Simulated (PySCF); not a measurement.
PySCF (NMR shieldings with GIAOs, density fitting), isolated neutral molecules in closed-shell states, PBE0-D3(BJ)/def2-TZVP geometries kept fixed through all settings. wB97X-D: range-separated exact exchange; B97-2: 21 % exact exchange.

HOMO energy (eV):

| molecule | wB97X-D/pcSseg-2 | B97-2/pcSseg-2 |
| --- | --- | --- |
| C=COC(C)C | -8.46 | -6.34 |
| C1CCOCC1 | -9.06 | -6.90 |
| CCCCC=O | -9.31 | ? |
| C#CCO | -9.59 | -7.44 |
| C=CCOCC | -9.26 | -7.09 |
| OC1CCCC1 | -9.66 | -7.44 |
| FC(Cl)(Cl)Cl | -11.10 | -8.94 |
| CC(=O)c1ccco1 | -8.87 | -6.88 |
| CC(C)(C)C=O | -9.20 | -7.02 |
| CC(=O)c1ccoc1 | -8.92 | -6.88 |
| CCC(=O)CC | -9.05 | -6.86 |
| CC(=O)C(C)C | -9.00 | -6.82 |
| CCCC(C)=O | -9.08 | -6.89 |

**Question.** What should B97-2/pcSseg-2 give for `CCCCC=O`?

**Answer.** The functional change moves the other 12 molecules by +2.15 eV on average (standard deviation 0.07), which puts `CCCCC=O` at -9.31 + 2.15 = -7.16 eV. A straight line through the pairs, y = 0.970x + 1.87, gives -7.16 eV. The run gave -7.12 eV: the mean change misses by 0.04, the line by 0.04 eV.

**Question.** Which of the two rules would one have trusted beforehand?

**Answer.** Leaving out each listed molecule in turn and predicting it from the rest, the mean change misses by 0.052 eV on average and the line by 0.066; so the mean change, and for `CCCCC=O` it wasn't the closer one.

**Question.** How even is the effect, and which conclusions about the order would change?

**Answer.** Among the 12 molecules with both values given it runs from +1.99 eV for `CC(=O)c1ccco1` to +2.22 eV for `OC1CCCC1`; `CCCCC=O` moves by +2.19 eV, inside this range. The change is of one sign for all of them. Of the 66 pairs among the 12, 5 change order, the widest-spaced at wB97X-D/pcSseg-2 being `CCC(=O)CC` and `CC(=O)c1ccco1`, 0.18 eV apart there.

Neither level serves as a reference here, and other classes of molecule may behave otherwise.

Wall times with 5 to 16 atoms in the input: B97-2/pcSseg-2 NMR shielding (13 runs), 6.7 to 83 s each; wB97X-D/pcSseg-2 NMR shielding (13 runs), 8.7 s to 1.8 min each. They ran on 1 to 2 threads of various Arm Neoverse and Intel Xeon processors. Each time covers all that its run computed. The hosts were shared with other jobs.
